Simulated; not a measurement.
**One shape, several levels: triplet SiHCl**

Wanted: a comparison of 4 runs (UB3LYP/cc-pVTZ, USVWN5/cc-pVTZ, RPA@PBE/cc-pVTZ, UCCSD/cc-pVTZ) of triplet SiHCl. 

The calculation is run with an electronic-structure code.

59 further runs of the same task are left out: 59 set aside as unsound or not needed.

### 1 The molecule

SiHCl has 3 atoms, charge 0, and is taken as a triplet. As SMILES of the parent species, `[SiH]Cl`. The shape is that of a PBE0-D4/def2-TZVP optimisation. That shape belongs to the parent species and isn't relaxed for this state.

Bond lengths: Si1–Cl2 2.077 Å, Si1–H3 1.529 Å. Angles: Cl2–Si1–H3 94.7°.

### 2 The energy at UB3LYP/cc-pVTZ (run 1)

Input file job.yaml:

```yaml
crystal:
  periodic: [false, false, false]
  atoms:
    - {symbol: Si, position_ang: [-0.548300, 0.570970, -0.233910]}
    - {symbol: Cl, position_ang: [1.275420, 0.352820, 0.736230]}
    - {symbol: H, position_ang: [-0.727130, -0.923790, -0.502320]}
basis:
  gaussian:
    orbitals: cc-pVTZ
hamiltonian:
  xc: {name: B3LYP}
output: {orbitals: {seedname: orbitals}}
accuracy: high
magnetization:
  spin_polarized: true
  initial_magnetization: 2
```

Started as:

```bash
$ dft run job.yaml --threads 1 --pin off --max-ram 3480MiB --events-out events.jsonl --progress --plain --runs-dir runs
```

What it wrote:

```text
Warning: RAYON_NUM_THREADS=1 ignored (pool sized by the plan → 1); use --threads N
Functional definition: B3LYP
  name "B3LYP"
  parameter a0 = 0.2
  parameter ax = 0.72
  parameter ac = 0.81
  exchange = (1 - a0 - ax)*slater_x + ax*b88_x + a0*exact_x
  correlation = (1 - ac)*vwn_rpa_c + ac*lyp_c
1263 factors; integrals over basis functions are off by at most 3.9e-9 eV
mean field evaluation 1: about -20415.7917 eV, gradient 8.4e0 eV
mean field evaluation 2: about -20415.9349 eV, gradient 7.9e0 eV
mean field evaluation 4: about -20416.3370 eV, gradient 7.0e-1 eV
mean field evaluation 8: about -20416.3960 eV, gradient 9.2e-2 eV
mean field evaluation 16: about -20416.3960 eV, gradient 2.6e-4 eV
mean field -20416.39604471 eV, -750.2887159127 hartree, gradient 6.2e-8 eV, S^2 2.003957; 0 other end points of the search recorded, 0 dependent functions left out
reference -20416.39607370 eV, -750.2887169780 hartree; 17, 15 occupied and 65, 67 virtual orbitals, 1263 factors
Total energy: -20416.39607370 eV, -750.2887169780 hartree
```

Run time: 7.5 s. Hardware: 1 thread of Arm Neoverse V1, shared host; peak memory 0.24 GiB.

### 3 A single-point energy at USVWN5/cc-pVTZ (run 2)

Input file in.yaml:

```yaml
crystal:
  periodic: [false, false, false]
  atoms:
    - {symbol: Si, position_ang: [-0.548300, 0.570970, -0.233910]}
    - {symbol: Cl, position_ang: [1.275420, 0.352820, 0.736230]}
    - {symbol: H, position_ang: [-0.727130, -0.923790, -0.502320]}
basis:
  gaussian:
    orbitals: cc-pVTZ
magnetization:
  spin_polarized: true
  initial_magnetization: 2
hamiltonian:
  xc: {name: SVWN5}
accuracy: high
output:
  orbitals: {seedname: orbitals}
```

Started as:

```bash
$ dft run in.yaml --threads 1 --pin off --max-ram 3480MiB --events-out events.jsonl --progress --plain --runs-dir runs
```

What it wrote:

```text
Warning: RAYON_NUM_THREADS=1 ignored (pool sized by the plan → 1); use --threads N
Functional definition: SVWN5
  name "SVWN5"
  exchange = slater_x
  correlation = vwn5_c
1263 factors; integrals over basis functions are off by at most 3.9e-9 eV
mean field evaluation 1: about -20342.6987 eV, gradient 1.0e1 eV
mean field evaluation 2: about -20342.4219 eV, gradient 1.1e1 eV
mean field evaluation 4: about -20343.4332 eV, gradient 1.2e0 eV
mean field evaluation 8: about -20343.4403 eV, gradient 5.2e-2 eV
mean field evaluation 16: about -20343.4404 eV, gradient 1.1e-5 eV
mean field -20343.44036617 eV, -747.6076441778 hartree, gradient 1.7e-8 eV, S^2 2.001729; 0 other end points of the search recorded, 0 dependent functions left out
reference -20343.44036842 eV, -747.6076442604 hartree; 17, 15 occupied and 65, 67 virtual orbitals, 1263 factors
Total energy: -20343.44036842 eV, -747.6076442604 hartree
```

Run time: 2.7 s. Hardware: 1 thread of Arm Neoverse V1, shared host; peak memory 0.16 GiB.

Run 3 isn't shown in full; the table further down has it.

### 4 A single-point energy at UCCSD/cc-pVTZ (run 4)

Input file run.yaml:

```yaml
crystal:
  periodic: [false, false, false]
  atoms:
    - symbol: Si
      position_ang: [-0.548300, 0.570970, -0.233910]
    - symbol: Cl
      position_ang: [1.275420, 0.352820, 0.736230]
    - symbol: H
      position_ang: [-0.727130, -0.923790, -0.502320]
basis:
  gaussian:
    orbitals: cc-pVTZ
magnetization:
  spin_polarized: true
  initial_magnetization: 2
correlation:
  method: ccsd
  frozen_orbitals: {Cl: 5, H: 0, Si: 5}
accuracy: high
scf:
  omitted_lower_state_checks: [cluster_reference, increment]
```

Started as:

```bash
$ dft run run.yaml --threads 1 --pin off --max-ram 3480MiB --events-out events.jsonl --progress --plain --runs-dir runs
```

What it wrote:

```text
Warning: RAYON_NUM_THREADS=1 ignored (pool sized by the plan → 1); use --threads N
Functional definition: HF
  name "HF"
  exchange = exact_x
  correlation = 0
these checks for a lower state are left out or cut short: cluster_reference, increment
1263 factors; integrals over basis functions are off by at most 3.9e-9 eV
mean field evaluation 1: about -20380.2447 eV, gradient 8.7e0 eV
mean field evaluation 2: about -20380.2523 eV, gradient 8.7e0 eV
mean field evaluation 4: about -20381.2940 eV, gradient 2.1e0 eV
mean field evaluation 8: about -20381.4119 eV, gradient 2.0e-1 eV
mean field evaluation 16: about -20381.4135 eV, gradient 2.4e-8 eV
mean field -20381.41354098 eV, -749.0031326127 hartree, gradient 2.4e-8 eV, S^2 2.008480; 0 other end points of the search recorded, 0 dependent functions left out
10 core orbitals not correlated: weight in the atoms' cores, before any rotation towards them, 1.000 or more for the frozen orbitals, at most 0.000 for the correlated occupied ones
reference -20381.41354098 eV, -749.0031326127 hartree; 7, 5 occupied and 65, 67 virtual orbitals, 1263 factors
second order -7.28162288 eV of doubles, -0.00000000 eV of singles
cycle   1  -7.83339514 eV  change   -5.5e-1 eV  update   6.7e-2
cycle   2  -8.07485933 eV  change   -2.4e-1 eV  update   2.7e-2
cycle   3  -8.11841944 eV  change   -4.4e-2 eV  update   1.6e-2
cycle   4  -8.11415056 eV  change    4.3e-3 eV  update   8.0e-3
cycle   5  -8.11639334 eV  change   -2.2e-3 eV  update   3.9e-3
cycle   6  -8.11801101 eV  change   -1.6e-3 eV  update   1.8e-3
cycle   7  -8.11815246 eV  change   -1.4e-4 eV  update   7.7e-4
cycle   8  -8.11823927 eV  change   -8.7e-5 eV  update   2.6e-4
cycle   9  -8.11822143 eV  change    1.8e-5 eV  update   1.2e-4
cycle  10  -8.11819603 eV  change    2.5e-5 eV  update   3.7e-5
cycle  11  -8.11820503 eV  change   -9.0e-6 eV  update   1.5e-5
cycle  12  -8.11820047 eV  change    4.6e-6 eV  update   6.0e-6
cycle  13  -8.11820052 eV  change   -4.7e-8 eV  update   2.9e-6
cycle  14  -8.11819919 eV  change    1.3e-6 eV  update   1.4e-6
cycle  15  -8.11819864 eV  change    5.5e-7 eV  update   6.2e-7
cycle  16  -8.11819885 eV  change   -2.2e-7 eV  update   2.3e-7
cycle  17  -8.11819886 eV  change   -1.0e-8 eV  update   1.0e-7
cycle  18  -8.11819887 eV  change   -2.4e-9 eV  update   4.1e-8
cycle  19  -8.11819887 eV  change   -6.7e-9 eV  update   2.6e-8
cycle  20  -8.11819872 eV  change    1.5e-7 eV  update   8.3e-8
cycle  21  -8.11819873 eV  change   -2.7e-9 eV  update   2.3e-8
cycle  22  -8.11819873 eV  change  -7.2e-10 eV  update   6.7e-9
cycle  23  -8.11819873 eV  change   -3.0e-9 eV  update   2.5e-9
cycle  24  -8.11819873 eV  change  -9.0e-10 eV  update  8.5e-10
Total energy: -20389.53173971 eV, -749.3014709133 hartree
Checks for a lower state left out: cluster_reference, increment
```

Wall time 8.1 s (1 thread of Arm Neoverse V1, shared host); peak memory 0.47 GiB.

### 5 Overview of the runs

| run | level | frozen core orbitals | energy (Eh) | ⟨S²⟩ | wall time |
| --- | --- | --- | --- | --- | --- |
| 1 | UB3LYP/cc-pVTZ | – | -750.288717 | 2.004 | 7.5 s |
| 2 | USVWN5/cc-pVTZ | – | -747.607644 | 2.002 | 2.7 s |
| 3 | RPA@PBE/cc-pVTZ | 10 | -749.468735 | 2.003 | 6.6 s |
| 4 | UCCSD/cc-pVTZ | 10 | -749.301471 | 2.008 | 8.1 s |

### 6 What came out

```
                                           quantity          value
                                run 4: total energy  -749.30147 Eh
run 4: correlation energy (10 core orbitals frozen)     -298.3 mEh
           run 4: ⟨S²⟩ of the reference determinant          2.008
                               run 4: T1 diagnostic          0.022
```

What this shows: Totals of different functionals can't be ranked against each other. All runs together took 25 s, the longest 8.1 s.
